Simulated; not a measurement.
Geometry optimisation, UKS B3LYP/cc-pVDZ.

input.yaml

```yaml
crystal:
  periodic: [false, false, false]
  atoms:
    - { symbol: B, position_ang: [0.0, 0.0, 0.0] }
    - { symbol: F, position_ang: [0.0, 0.0, 1.57] }
    - { symbol: "N", position_ang: [1.3423, 0.0, -0.775] }
    - { symbol: H, position_ang: [1.8089, -0.9179, -1.0268] }
    - { symbol: H, position_ang: [1.7937, 0.9179, -1.0532] }
    - { symbol: H, position_ang: [-1.0305, 0.0, -0.595] }
    - { symbol: H, position_ang: [0.0, 0.0, 2.79] }
magnetization:
  spin_polarized: true
  initial_magnetization: 1
basis:
  gaussian: { orbitals: cc-pVDZ }
hamiltonian:
  xc: b3lyp
relax:
  f_tol: 0.15
  max_steps: 25
  restrain:
    - { distance: [1, 6], at: 0.92, k: 30.0 }
    - { distance: [0, 1], at: 2.52, k: 30.0 }
```

Launched with:

```bash
$ dft run input.yaml --threads 1 --pin off --max-ram 2048MiB --backend cpu --events-out ev --progress --plain --runs-dir out
```

Where does it end, and by what steps?

The run ended unconverged. The restraints hold the end off the free minimum. After 24 steps the energy has fallen by 2.252 eV (the restraints' own energy left out); H7 moved furthest, 1.13 Å. Parted: B1–F2 (1.57 → 2.53 Å). Joined: F2–H7 (1.22 → 0.95 Å).

```
step  energy less start (eV)  largest force component (eV/Å)  accepted
   0                  0.0000                           5.931       yes
   1                 -0.0068                           2.888       yes
   2                 -1.0223                           2.246       yes
   3                 -1.5436                           1.377       yes
   4                 -1.8540                           1.871       yes
   5                 -1.8249                           2.643        no
   6                 -1.9368                           0.430       yes
   7                 -1.9648                           0.246       yes
   8                 -1.9474                           1.821        no
   9                 -1.9752                           0.218       yes
  10                 -1.9828                           0.600       yes
  11                 -1.9928                           1.075       yes
  12                 -2.0123                           0.328       yes
  13                 -2.0354                           0.176       yes
  14                 -2.0314                           0.729        no
  15                 -2.0487                           0.196       yes
  16                 -2.0693                           0.219       yes
  17                 -2.1057                           0.258       yes
  18                 -2.1447                           0.267       yes
  19                 -2.1921                           0.409       yes
  20                 -2.2095                           1.189        no
  21                 -2.2180                           0.399       yes
  22                 -2.2411                           0.314       yes
  23                 -2.2515                           0.650       yes
  24                 -2.2456                           0.824        no
```

```xyz
7
Properties=species:S:1:pos:R:3
B 0.047 -0.092 -0.094
F 0.189 0.233 2.410
N 1.241 -0.089 -0.766
H 2.054 -0.623 -0.473
H 1.400 0.480 -1.595
H -0.992 0.477 -0.299
H -0.023 -0.386 1.726
```

Time of the run: 59 s on 1 thread of Arm Neoverse V2 (shared host), peak memory 0.14 GiB.
